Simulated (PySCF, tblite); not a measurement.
# C4H7ClO: Lewis adducts, part 2 of 4

tblite 0.8.0 and PySCF 2.14.0. Atoms count from 0. The steps go on from the part before.

## 9. Geometry optimisation at PBE0-D3(BJ)/ma-def2-SVP

This step treats C₄H₈ClO−, `C[C@@H]([O-])CCCl`.

What the job is given:

```
{"job": {"xc": "PBE0", "basis": "ma-def2-SVP", "d3": "d3bj", "grid": 1, "kind": "geom"}, "charge": -1, "multiplicity": 1}
C     -1.990193    -0.122379    -0.073656
C     -0.646855    -0.509864    -0.790182
O     -0.606259    -0.284532    -2.061406
C      0.501216     0.268484     0.050807
C      1.798142    -0.062760    -0.605024
Cl     3.201867     0.881662     0.031589
H     -2.806406    -0.675512    -0.535004
H     -1.959804    -0.352721     0.992965
H     -2.178395     0.941429    -0.208079
H      0.297674     1.338325    -0.021477
H      0.481098    -0.038107     1.100075
H      2.074921    -1.107776    -0.463365
H      1.732583     0.167812    -1.668611
H     -0.471423    -1.612854    -0.496335
```

Log:

```text
step   0  E = -691.96007598  max force = 0.030842
step   1  E = -691.96276173  max force = 0.005072
step   2  E = -691.96285719  max force = 0.001721
step   3  E = -691.96287400  max force = 0.000967
step   4  E = -691.96288003  max force = 0.000433
optimisation converged
```

It took 25 s on 1 thread of Intel Xeon 6975P-C, shared host; peak memory 0.6 GiB.

Step by step:

| step | energy from step 0 (eV) | largest force component (eV/Å) |
| --- | --- | --- |
| 0 | 0.0000 | 1.5860 |
| 1 | -0.0731 | 0.2608 |
| 2 | -0.0757 | 0.0885 |
| 3 | -0.0761 | 0.0497 |
| 4 | -0.0763 | 0.0223 |

Distances of close pairs at the start and the end, largest changes first:

| bond | before (Å) | after (Å) | change (Å) |
| --- | --- | --- | --- |
| C1–C3 | 1.622 | 1.568 | -0.054 |
| C1–O2 | 1.292 | 1.325 | +0.033 |
| C4–Cl5 | 1.808 | 1.832 | +0.024 |
| C0–C1 | 1.571 | 1.549 | -0.022 |
| C0–H7 | 1.092 | 1.108 | +0.016 |
| C0–H8 | 1.089 | 1.105 | +0.016 |
| C0–H6 | 1.089 | 1.102 | +0.014 |
| C3–H9 | 1.091 | 1.105 | +0.013 |

The final coordinates are the input of the step that follows.

| at the end point | value |
| --- | --- |
| point group (found at 0.08 Å tolerance) | C1 |
| rotational constants (GHz, main isotopes) | 7.805, 1.136, 1.037 |

## 10. Harmonic vibrations (C₄H₈ClO−): PBE0-D3(BJ)/ma-def2-SVP

What the job is given:

```
{"job": {"xc": "PBE0", "basis": "ma-def2-SVP", "d3": "d3bj", "grid": 2, "kind": "hessian"}, "charge": -1, "multiplicity": 1}
C     -1.986618    -0.150756    -0.086555
C     -0.624831    -0.506664    -0.732191
O     -0.575652    -0.298147    -2.039469
C      0.490596     0.270485     0.049161
C      1.801898    -0.031186    -0.612384
Cl     3.215550     0.889415     0.102192
H     -2.778394    -0.735238    -0.582599
H     -2.020844    -0.356496     1.001686
H     -2.204761     0.918625    -0.257867
H      0.279326     1.352046    -0.028216
H      0.514986    -0.008510     1.119122
H      2.078046    -1.090562    -0.515332
H      1.744609     0.234859    -1.675163
H     -0.448446    -1.599790    -0.425049
```

Log:

```text
coarse grid: 12016 points
cycle   1  E = -691.6714600252  dE =  4.373e-01  |g| = 9.232e-01  |ddm| = 4.066e+00
cycle   2  E = -687.0057128798  dE =  4.666e+00  |g| = 3.087e+00  |ddm| = 9.094e+02
cycle   3  E = -691.8130513098  dE = -4.807e+00  |g| = 4.719e-01  |ddm| = 9.092e+02
cycle   4  E = -691.8609988704  dE = -4.795e-02  |g| = 2.528e-01  |ddm| = 1.309e+00
cycle   5  E = -691.8764465686  dE = -1.545e-02  |g| = 4.767e-02  |ddm| = 8.517e-01
cycle   6  E = -691.8769122250  dE = -4.657e-04  |g| = 2.264e-02  |ddm| = 2.074e-01
cycle   7  E = -691.8770375624  dE = -1.253e-04  |g| = 7.057e-03  |ddm| = 5.133e-02
cycle   8  E = -691.8770489228  dE = -1.136e-05  |g| = 1.575e-03  |ddm| = 1.509e-02
cycle   9  E = -691.8770494847  dE = -5.619e-07  |g| = 5.862e-04  |ddm| = 4.738e-03
final grid: 110768 points
cycle  10  E = -691.9628966251  dE = -2.042e-05  |g| = 1.053e-02  |ddm| = 7.847e-02
cycle  11  E = -691.9628480866  dE =  4.854e-05  |g| = 1.875e-02  |ddm| = 6.997e-02
cycle  12  E = -691.9629194060  dE = -7.132e-05  |g| = 2.041e-03  |ddm| = 6.069e-02
cycle  13  E = -691.9629204008  dE = -9.948e-07  |g| = 2.569e-04  |ddm| = 1.032e-02
cycle  14  E = -691.9629204174  dE = -1.663e-08  |g| = 9.498e-05  |ddm| = 1.223e-03
cycle  15  E = -691.9629204197  dE = -2.345e-09  |g| = 2.526e-05  |ddm| = 3.867e-04
cycle  16  E = -691.9629204199  dE = -1.680e-10  |g| = 6.902e-06  |ddm| = 1.051e-04
cycle  17  E = -691.9629204199  dE = -1.569e-11  |g| = 1.999e-06  |ddm| = 3.291e-05
converged SCF energy = -691.9629204199

mode    cm-1
  1      87.4
  2     133.3
  3     154.6
  4     255.0
  5     267.5
  6     365.6
  7     475.8
  8     514.3
  9     685.9
 10     777.5
 11     811.4
 12     875.7
 13     935.1
 14    1039.1
 15    1065.3
 16    1106.5
 17    1135.2
 18    1198.5
 19    1229.7
 20    1280.5
 21    1288.1
 22    1312.0
 23    1321.7
 24    1358.1
 25    1430.9
 26    1445.7
 27    1453.8
 28    1455.0
 29    2534.1
 30    2991.0
 31    3022.6
 32    3084.2
 33    3091.4
 34    3107.4
 35    3123.4
 36    3199.5
ZPE 296.748  H(298)-E 318.246  G(298)-E 213.605 kJ/mol  S 350.97 J/(mol K)
```

It took 4.9 min on 1 thread of Intel Xeon 6975P-C, shared host; peak memory 2.2 GiB.

Zero-point energy 296.75 kJ/mol (xTB gave 288.42).

## 11. Single point (C4H8ClO−): wB97X-D3(BJ)/ma-def2-TZVP

Geometry: PBE0-D3(BJ)/ma-def2-SVP.

The job, as its differences from that of step 10:

```diff
@@ -1,2 +1,2 @@
-{"job": {"xc": "PBE0", "basis": "ma-def2-SVP", "d3": "d3bj", "grid": 2, "kind": "hessian"}, "charge": -1, "multiplicity": 1}
+{"job": {"kind": "sp", "xc": "wB97X", "basis": "ma-def2-TZVP", "d3": "d3bj", "grid": 2}, "charge": -1, "multiplicity": 1}
 C     -1.986618    -0.150756    -0.086555
```

Log:

```text
coarse grid: 12016 points
cycle   1  E = -692.6877445038  dE =  6.553e-01  |g| = 9.930e-01  |ddm| = 2.587e+00
cycle   2  E = -691.5255606371  dE =  1.162e+00  |g| = 2.369e+00  |ddm| = 4.028e+03
cycle   3  E = -692.8850907918  dE = -1.360e+00  |g| = 2.438e-01  |ddm| = 4.009e+03
cycle   4  E = -692.8991777558  dE = -1.409e-02  |g| = 1.189e-01  |ddm| = 7.834e+00
cycle   5  E = -692.9024836225  dE = -3.306e-03  |g| = 1.793e-02  |ddm| = 7.708e+00
cycle   6  E = -692.9026222191  dE = -1.386e-04  |g| = 7.365e-03  |ddm| = 2.643e+00
cycle   7  E = -692.9026436972  dE = -2.148e-05  |g| = 2.531e-03  |ddm| = 6.171e-01
cycle   8  E = -692.9026477916  dE = -4.094e-06  |g| = 6.447e-04  |ddm| = 2.826e-01
final grid: 110768 points
cycle   9  E = -692.8898117107  dE = -5.528e-05  |g| = 6.831e-03  |ddm| = 1.047e-01
cycle  10  E = -692.8898112083  dE =  5.024e-07  |g| = 6.515e-03  |ddm| = 2.025e-02
cycle  11  E = -692.8898177170  dE = -6.509e-06  |g| = 1.383e-03  |ddm| = 2.424e-02
cycle  12  E = -692.8898180316  dE = -3.145e-07  |g| = 1.728e-04  |ddm| = 3.571e-03
cycle  13  E = -692.8898180511  dE = -1.954e-08  |g| = 6.194e-05  |ddm| = 6.392e-03
cycle  14  E = -692.8898180538  dE = -2.656e-09  |g| = 2.381e-05  |ddm| = 2.181e-03
converged SCF energy = -692.8898180538
```

It took 12 s on 1 thread of Intel Xeon 6975P-C, shared host; peak memory 1.1 GiB.

## 12. Single point (C4H8ClO−): wB97X-D3(BJ)/ma-def2-TZVP in dichloromethane

Geometry: PBE0-D3(BJ)/ma-def2-SVP.

The job, as its differences from that of step 11:

```diff
@@ -1,2 +1,2 @@
-{"job": {"kind": "sp", "xc": "wB97X", "basis": "ma-def2-TZVP", "d3": "d3bj", "grid": 2}, "charge": -1, "multiplicity": 1}
+{"job": {"kind": "sp", "xc": "wB97X", "basis": "ma-def2-TZVP", "d3": "d3bj", "grid": 2, "solvent": "dichloromethane"}, "charge": -1, "multiplicity": 1}
 C     -1.986618    -0.150756    -0.086555
```

Log:

```text
final grid: 110768 points
cycle   1  E = -692.9744022629  dE = -3.367e-03  |g| = 4.698e-02  |ddm| = 1.543e+00
cycle   2  E = -692.9745993584  dE = -1.971e-04  |g| = 5.352e-02  |ddm| = 2.928e-01
cycle   3  E = -692.9750956041  dE = -4.962e-04  |g| = 6.084e-03  |ddm| = 8.466e-02
cycle   4  E = -692.9751251967  dE = -2.959e-05  |g| = 3.506e-03  |ddm| = 7.101e-02
cycle   5  E = -692.9751309415  dE = -5.745e-06  |g| = 7.470e-04  |ddm| = 2.195e-02
cycle   6  E = -692.9751314358  dE = -4.943e-07  |g| = 2.371e-04  |ddm| = 5.021e-03
cycle   7  E = -692.9751315046  dE = -6.880e-08  |g| = 9.539e-05  |ddm| = 3.627e-03
cycle   8  E = -692.9751315123  dE = -7.628e-09  |g| = 3.032e-05  |ddm| = 8.887e-04
converged SCF energy = -692.9751315123
```

Wall time 11 s (1 thread of Intel Xeon 6975P-C, shared host); peak memory 1.4 GiB.

## 13. Single point (C₄H₇ClO): wB97X-D3(BJ)/ma-def2-TZVP in dichloromethane

Geometry: PBE0-D3(BJ)/ma-def2-SVP.

What the job is given:

```
{"job": {"kind": "sp", "xc": "wB97X", "basis": "ma-def2-TZVP", "d3": "d3bj", "grid": 2, "solvent": "dichloromethane"}, "charge": 0, "multiplicity": 1}
C     -2.022757    -0.084358    -0.139675
C     -0.663796    -0.341358    -0.735561
O     -0.518050    -0.953807    -1.768318
C      0.522152     0.220935     0.021655
C      1.820809     0.042381    -0.729775
Cl     3.196513     0.713879     0.202014
H     -2.780709    -0.684698    -0.657881
H     -2.034624    -0.303598     0.938639
H     -2.271406     0.983474    -0.253503
H      0.336509     1.285208     0.244577
H      0.569655    -0.279078     1.004745
H      2.037045    -1.016596    -0.914566
H      1.801534     0.559804    -1.696959
```

Log:

```text
final grid: 105392 points
cycle   1  E = -692.2860481951  dE = -9.966e-04  |g| = 3.485e-02  |ddm| = 3.015e-01
cycle   2  E = -692.2860324075  dE =  1.579e-05  |g| = 4.158e-02  |ddm| = 8.682e-02
cycle   3  E = -692.2863243990  dE = -2.920e-04  |g| = 3.902e-03  |ddm| = 2.503e-02
cycle   4  E = -692.2863326470  dE = -8.248e-06  |g| = 1.495e-03  |ddm| = 2.126e-02
cycle   5  E = -692.2863335933  dE = -9.464e-07  |g| = 4.429e-04  |ddm| = 5.611e-03
cycle   6  E = -692.2863336637  dE = -7.034e-08  |g| = 1.161e-04  |ddm| = 1.295e-03
cycle   7  E = -692.2863336705  dE = -6.800e-09  |g| = 3.504e-05  |ddm| = 7.793e-04
converged SCF energy = -692.2863336705
```

Wall time 9.2 s (1 thread of Intel Xeon 6975P-C, shared host); peak memory 1.3 GiB.

## 14. Single point (H−): wB97X-D3(BJ)/aug-cc-pVQZ in dichloromethane

Geometry: atom.

What the job is given:

```
{"job": {"kind": "sp", "xc": "wB97X", "basis": "aug-cc-pVQZ", "d3": "d3bj", "grid": 2, "solvent": "dichloromethane"}, "charge": -1, "multiplicity": 1}
H      0.000000     0.000000     0.000000
```

Log:

```text
final grid: 5376 points
cycle   1  E = -0.6473875794  dE = -2.108e-02  |g| = 5.919e-02  |ddm| = 5.082e-01
cycle   2  E = -0.6505879401  dE = -3.200e-03  |g| = 2.151e-02  |ddm| = 2.311e-01
cycle   3  E = -0.6512477756  dE = -6.598e-04  |g| = 2.206e-03  |ddm| = 1.373e-01
cycle   4  E = -0.6512569050  dE = -9.129e-06  |g| = 7.750e-05  |ddm| = 1.744e-02
cycle   5  E = -0.6512569083  dE = -3.271e-09  |g| = 7.332e-06  |ddm| = 3.832e-04
converged SCF energy = -0.6512569083
```

Wall time 0.04 s (1 thread of Intel Xeon 6975P-C, shared host).

## 15. Optimising the geometry with GFN2-xTB

This step treats C4H7ClFO−, `CC(=O)CCCl.[F-]`.

What the job is given:

```
{"job": {"kind": "relax", "xc": "GFN2-xTB", "basis": "xTB"}, "charge": -1, "multiplicity": 1}
C     -2.006500    -0.090500    -0.145000
C     -0.674500    -0.332700    -0.758600
O     -0.500600    -0.961400    -1.765100
C      0.519700     0.235600     0.001100
C      1.817600     0.038500    -0.718400
Cl     3.185500     0.712200     0.193200
H     -2.780300    -0.678900    -0.668900
H     -2.023200    -0.294600     0.943700
H     -2.262400     0.976600    -0.254700
H      0.327200     1.282500     0.249900
H      0.562700    -0.283000     0.997900
H      2.028600    -1.023300    -0.914700
H      1.790400     0.562100    -1.680400
F     -0.616900     0.639000    -1.691400
```

Log:

```text
step      E/eV     max force
  0    -693.69170   23.804
  1    -697.97123    6.034
  2    -698.97924    2.999
  3    -699.29925    2.237
  4    -699.42440    0.947
  5    -699.47818    0.863
  6    -699.53350    0.585
  7    -699.55358    0.249
  8    -699.56021    0.202
  9    -699.56517    0.255
 10    -699.56932    0.276
 11    -699.57403    0.196
 12    -699.57848    0.174
 13    -699.58249    0.177
 14    -699.58579    0.172
 15    -699.58796    0.122
 16    -699.58936    0.101
 17    -699.59060    0.100
 18    -699.59169    0.070
 19    -699.59264    0.086
 20    -699.59369    0.109
 21    -699.59519    0.124
 22    -699.59736    0.131
 23    -699.60013    0.155
 24    -699.60318    0.145
 25    -699.60644    0.171
 26    -699.61039    0.214
 27    -699.61503    0.171
 28    -699.61857    0.123
 29    -699.62091    0.109
 30    -699.62262    0.086
 31    -699.62375    0.084
 32    -699.62483    0.091
 33    -699.62605    0.107
 34    -699.62722    0.092
 35    -699.62811    0.062
 36    -699.62859    0.049
 37    -699.62884    0.042
 38    -699.62909    0.045
 39    -699.62938    0.048
 40    -699.62964    0.047
 41    -699.62984    0.038
 42    -699.63000    0.036
 43    -699.63013    0.028
 44    -699.63022    0.020
 45    -699.63028    0.018
 46    -699.63032    0.023
 47    -699.63038    0.027
 48    -699.63044    0.028
 49    -699.63049    0.018
 50    -699.63055    0.022
 51    -699.63061    0.026
 52    -699.63068    0.029
 53    -699.63076    0.027
 54    -699.63083    0.021
 55    -699.63091    0.023
 56    -699.63099    0.029
 57    -699.63107    0.024
 58    -699.63114    0.021
 59    -699.63120    0.018
 60    -699.63124    0.016
 61    -699.63129    0.020
 62    -699.63133    0.020
 63    -699.63136    0.017
 64    -699.63139    0.013
 65    -699.63141    0.012
 66    -699.63143    0.013
 67    -699.63145    0.012
 68    -699.63146    0.012
 69    -699.63149    0.022
 70    -699.63153    0.031
 71    -699.63159    0.028
 72    -699.63163    0.017
 73    -699.63166    0.020
 74    -699.63169    0.020
 75    -699.63173    0.025
 76    -699.63177    0.022
 77    -699.63181    0.013
 78    -699.63183    0.013
 79    -699.63185    0.010
```

Relaxation path: (not every step is listed)

| step | energy from step 0 (eV) | largest force (eV/Å) |
| --- | --- | --- |
| 0 | 0.0000 | 23.8041 |
| 1 | -4.2795 | 6.0339 |
| 2 | -5.2875 | 2.9989 |
| 3 | -5.6076 | 2.2372 |
| 4 | -5.7327 | 0.9468 |
| 5 | -5.7865 | 0.8625 |
| 6 | -5.8418 | 0.5849 |
| 7 | -5.8619 | 0.2495 |
| 8 | -5.8685 | 0.2019 |
| 14 | -5.8941 | 0.1717 |
| 20 | -5.9020 | 0.1085 |
| 26 | -5.9187 | 0.2137 |
| 32 | -5.9331 | 0.0911 |
| 38 | -5.9374 | 0.0450 |
| 44 | -5.9385 | 0.0201 |
| 50 | -5.9389 | 0.0217 |
| 56 | -5.9393 | 0.0293 |
| 62 | -5.9396 | 0.0198 |
| 68 | -5.9398 | 0.0122 |
| 74 | -5.9400 | 0.0199 |
| 75 | -5.9400 | 0.0248 |
| 76 | -5.9401 | 0.0221 |
| 77 | -5.9401 | 0.0129 |
| 78 | -5.9401 | 0.0127 |
| 79 | -5.9402 | 0.0097 |

Distances of close pairs at the start and the end, largest changes first:

| bond | before (Å) | after (Å) | change (Å) |
| --- | --- | --- | --- |
| C1–F13 | 1.348 | 1.672 | +0.324 |
| C0–C1 | 1.486 | 1.544 | +0.057 |
| C1–C3 | 1.525 | 1.574 | +0.049 |
| C1–O2 | 1.199 | 1.238 | +0.039 |
| C3–H10 | 1.124 | 1.094 | -0.031 |
| C0–H7 | 1.108 | 1.090 | -0.018 |
| C0–H6 | 1.104 | 1.087 | -0.018 |
| C0–H8 | 1.103 | 1.087 | -0.016 |

The final coordinates are the input of the step that follows.

## 16. Vibrational analysis with GFN2-xTB

What the job is given:

```
{"job": {"kind": "ir", "xc": "GFN2-xTB", "basis": "xTB"}, "charge": -1, "multiplicity": 1}
C     -2.001198    -0.048922    -0.159022
C     -0.639645    -0.370293    -0.811960
O     -0.448583    -1.489578    -1.306083
C      0.514946     0.265594     0.047795
C      1.785731     0.129860    -0.739951
Cl     3.237042     0.580879     0.202505
H     -2.792399    -0.391069    -0.820496
H     -2.069997    -0.585967     0.786838
H     -2.109890     1.018268     0.015383
H      0.289966     1.309725     0.265860
H      0.574925    -0.298832     0.982564
H      1.921887    -0.907365    -1.046632
H      1.772274     0.779488    -1.613046
F     -0.667849     0.790396    -2.015223
```

Log:

```text
mode    cm-1     km/mol
  1      71.7      2.34
  2      98.2      6.53
  3     135.8     12.32
  4     162.3      3.29
  5     232.0      1.79
  6     301.4     17.97
  7     314.5      3.39
  8     351.1    118.81
  9     413.7      5.16
 10     526.6     80.67
 11     558.1     21.56
 12     703.9      8.23
 13     791.1     11.92
 14     812.6     33.70
 15     937.9     42.11
 16     957.4      7.21
 17    1037.4     58.18
 18    1077.1    228.12
 19    1104.2     13.93
 20    1106.8     14.50
 21    1214.8      3.77
 22    1251.1      9.17
 23    1264.0     99.41
 24    1353.1      1.38
 25    1437.0      2.49
 26    1469.4      1.27
 27    1479.3      3.67
 28    1494.1      1.59
 29    1565.8    498.37
 30    2948.1     43.26
 31    2983.4     16.62
 32    2988.5     80.58
 33    2994.5     16.17
 34    3014.5      7.48
 35    3022.4     61.83
 36    3040.2     48.87
ZPE 270.441  H(298)-E 295.428  G(298)-E 182.871 kJ/mol  S 377.52 J/(mol K)
```

Which atoms move in the most intense modes:

| cm⁻¹ | km/mol | atoms |
| --- | --- | --- |
| 351 | 118.8 | F13 73 % |
| 527 | 80.7 | C1 38 %, O2 25 % |
| 1037 | 58.2 | H7 16 %, H8 12 %, C1 12 %, H11 12 % |
| 1077 | 228.1 | C1 40 %, H6 22 %, C0 13 % |
| 1264 | 99.4 | H12 28 %, H10 26 %, C3 13 %, H11 11 % |
| 1566 | 498.4 | C1 60 %, O2 35 % |
| 2988 | 80.6 | H7 90 % |
| 3022 | 61.8 | H8 92 % |

## 17. Optimising the geometry at PBE0-D3(BJ)/ma-def2-SVP

This step treats C₄H₇ClFO−, `CC(=O)CCCl.[F-]`.

The job, as its differences from that of step 16:

```diff
@@ -1,2 +1,2 @@
-{"job": {"kind": "ir", "xc": "GFN2-xTB", "basis": "xTB"}, "charge": -1, "multiplicity": 1}
+{"job": {"xc": "PBE0", "basis": "ma-def2-SVP", "d3": "d3bj", "grid": 1, "kind": "geom"}, "charge": -1, "multiplicity": 1}
 C     -2.001198    -0.048922    -0.159022
```

Log:

```text
step   0  E = -791.08362394  max force = 0.021024
step   1  E = -791.08566110  max force = 0.003914
step   2  E = -791.08577425  max force = 0.000537
step   3  E = -791.08578578  max force = 0.000406
optimisation converged
```

Wall time 26 s (1 thread of Intel Xeon 6975P-C, shared host); peak memory 0.67 GiB.

Relaxation path:

| step | energy from step 0 (eV) | largest force component (eV/Å) |
| --- | --- | --- |
| 0 | 0.0000 | 1.0811 |
| 1 | -0.0554 | 0.2013 |
| 2 | -0.0585 | 0.0276 |
| 3 | -0.0588 | 0.0209 |

Distances of close pairs at the start and the end, largest changes first:

| bond | before (Å) | after (Å) | change (Å) |
| --- | --- | --- | --- |
| C4–Cl5 | 1.788 | 1.828 | +0.040 |
| C1–O2 | 1.238 | 1.258 | +0.019 |
| C1–C3 | 1.574 | 1.557 | -0.017 |
| C0–H8 | 1.087 | 1.101 | +0.015 |
| C0–H7 | 1.090 | 1.103 | +0.014 |
| C0–H6 | 1.087 | 1.100 | +0.013 |
| C3–H9 | 1.090 | 1.101 | +0.011 |
| C3–H10 | 1.094 | 1.104 | +0.010 |

The end geometry stands in the next job.

| at the end point | value |
| --- | --- |
| point group (found at 0.08 Å tolerance) | C1 |
| rotational constants (GHz, main isotopes) | 4.621, 0.945, 0.934 |

(Part 2 of 4 ends here.)
